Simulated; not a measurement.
1T (CdI2-type) CdI2 was calculated with r²SCANh (PAW).

Run with plane-wave cutoff 520 eV, 9×9×4 k mesh (along the axes of the cell as run), Fermi–Dirac smearing 0.01 eV, scalar-relativistic PAW data made under PBE.

Cell (measured lattice):

```
CdI2
1.0
    2.12200    -3.67541     0.00000
   -4.24400     0.00000     0.00000
    0.00000     0.00000     6.85900
Cd I
1 2
Direct
  0.00000   0.00000   0.00000
  0.33333   0.66667   0.24920
  0.66667   0.33333   0.75080
```

**Question.** What does this level give for the band gap, smallest direct gap on the k points sampled and Γ–Γ gap?

**Answer.** 
* **band gap**: 3.39 eV
* **smallest direct gap on the k points sampled**: 3.75 eV
* **Γ–Γ gap**: 3.81 eV

Note: cell and atoms aren't relaxed at this level (pressure 0.9 GPa).

Spin–orbit coupling is not included; with these elements it can move the gap by several tenths of an eV or more.

Computing time: very roughly 21 core-minutes.
